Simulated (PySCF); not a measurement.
Donors bound to B(F)3. Isolated molecules, 0 K electronic values unless said otherwise. One relaxed conformer stands for each flexible species; it need not be the lowest. Strings in code marks are SMILES.

Level of theory: PBE-D3(BJ)/def2-TZVP // PBE-D3(BJ)/def2-SVP (PySCF 2.14.0). Excitations are Tamm–Dancoff values on a coarser integration grid. The basis has no diffuse functions, so Rydberg states are missing or too high.

A: free base CH3OH (`OC`)
B: free base O(CH3)2 (`COC`)
C: free Lewis acid
D: adduct with CH3CN ([B(F)3(CH3CN)])

**Question.** A design calls for the highest dipole moment in this set. Which member fits?

**Answer.** D (8.52 D); next is A (1.60 D).
